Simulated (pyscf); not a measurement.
## Hydrogen exchange at carbon with H transfer to zinc: H₃C–CH₃ (SMILES CC) + Zn (SMILES [Zn]) [singlet] + H• (SMILES [H]) -> H₃C–CH₃ (SMILES CC) + ZnH• (SMILES [ZnH])

Gas phase, doublet surface, charge 0. Bonds broken: C1–H9. Bonds formed: C1–H4, Zn3–H9. PySCF, gas phase, ωB97X-D3(BJ)/def2-SVP geometries.

Transition state (Å):

```xyz
10

C      0.4371     0.5127    -0.0774
C     -0.9553     1.1494    -0.2587
Zn     1.1468     3.7482     0.0340
H     -0.0110    -0.8108    -0.1431
H      1.0569     0.2503    -0.9497
H      0.8094     0.2397     0.9231
H     -1.1970     1.7774     0.6132
H     -0.9555     1.8069    -1.1425
H      1.0490     1.6621     0.0109
H     -1.7577     0.4073    -0.3813
```

One imaginary mode, 2034i cm⁻¹; descent along it reached the two sides named.

```csv
bond,change,reactant side (Å),saddle,product side
C1–H9,breaks,1.103,1.305,3.5
C1–H4,forms,3.8,1.399,1.102
Zn3–H9,forms,2.9,2.089,1.639
```

Electronic energies relative to the separated reactants (kcal/mol):

| level | barrier | reaction energy | reverse barrier |
|---|---|---|---|
| ωB97X-D3(BJ)/def2-TZVP | 36.6 | -25.2 | 61.8 |
| PBE/def2-TZVP | 26.1 | -22.2 | 48.3 |
| r²SCAN/def2-TZVP | 26.0 | -27.9 | 53.9 |
| B3LYP-D3(BJ)/def2-TZVP | 30.0 | -23.0 | 53.0 |
| PBE0-D3(BJ)/def2-TZVP | 29.7 | -24.1 | 53.7 |
| M06-2X/def2-TZVP | 35.4 | -23.3 | 58.7 |
| ωB97M-D3(BJ)/def2-TZVP | 36.4 | -23.7 | 60.0 |
| HF/def2-TZVP | 61.2 | -19.4 | 80.6 |

With ωB97M-D3(BJ)/def2-TZVP energies and thermal terms (ideal gas, 1 atm, RRHO with modes under 100 cm⁻¹ raised to 100, one conformer, R ln 2 for chiral ones without a mode under 150 cm⁻¹), in kcal/mol:

```
T (K)   ΔH‡   ΔG‡     ΔH     ΔG
-----  ----  ----  -----  -----
298    34.8  47.0  -22.4  -17.3
600    34.5  59.6  -23.2  -11.8
900    34.6  72.1  -23.8   -6.0
1200   34.8  84.6  -24.2    0.0
```

One saddle was located; it need not be the lowest between these sides. Ethane only swaps one H for another here, and Zn and H• can also combine directly without passing this saddle, so the barrier is that of the exchange route, not of forming ZnH• in general. Elements up to Kr have no core potential and no relativistic terms here.
